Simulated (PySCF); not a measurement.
Molecule: SMILES CC(C)C=O, C₄H₈O.

Geometry (Å), atoms numbered from 1 in this order:
```xyz
13

C     1.3217   -0.4559    0.0466
C     0.0122    0.1915   -0.4048
C    -1.1741   -0.7383   -0.1405
C    -0.2004    1.4687    0.3626
O    -0.3422    2.5579   -0.1154
H     1.4814   -1.3866   -0.4926
H     1.2900   -0.6766    1.1117
H     2.1635    0.2047   -0.1471
H     0.0639    0.4281   -1.4717
H    -1.0399   -1.6727   -0.6801
H    -2.1025   -0.2780   -0.4698
H    -1.2543   -0.9609    0.9216
H    -0.2236    1.3186    1.4617
```

Frames of a GFN2-xTB Langevin trajectory at 200 K; GIAO PBE0/pcSseg-1 shieldings in PySCF 2.14.0 with density-fitted response routines, gas phase, non-relativistic; equivalent atoms averaged within each frame.

References, each an isolated molecule treated in the same way: TMS for ¹³C (σref 186.93) and ¹H (σref 31.72); ¹⁷O (σref 336.08) vs H2O. The references are static minima.

Problem. How do the shifts (ppm) fluctuate along the trajectory?

Solution. 
```tsv
time (fs)	C4	C2	C1/C3	O5	H13	H9	H6/H7/H8/H10/H11/H12
optimised geometry	209.8	44.9	18.1	688.4	9.61	2.11	1.09
250	205.9	40.0	13.6	678.4	9.23	1.56	0.88
425	212.7	46.0	19.7	701.9	10.16	3.14	1.18
625	211.0	43.8	19.9	693.9	10.12	3.10	1.33
800	216.8	54.1	19.1	738.4	10.26	2.04	1.33
1000	205.4	44.4	18.7	643.3	9.64	2.25	1.42
mean of frames	210.3	45.7	18.2	691.2	9.88	2.42	1.23
standard deviation	4.8	5.2	2.6	34.7	0.44	0.69	0.21
```

5 frames give an uncertainty of the mean of about the standard deviation over 2.2 at best, since frames this close in time may not be independent; classical motion lacks zero-point vibration, and the reference would need the same averaging.

Timing: 6 timed runs behind this (PBE0/pcSseg-1 NMR shielding; inputs of 13 atoms) needed 13 to 20 s of wall time each (median 14 s), on one thread of Arm Neoverse N1 (where recorded). Some hosts were shared with other jobs, which can slow a run.
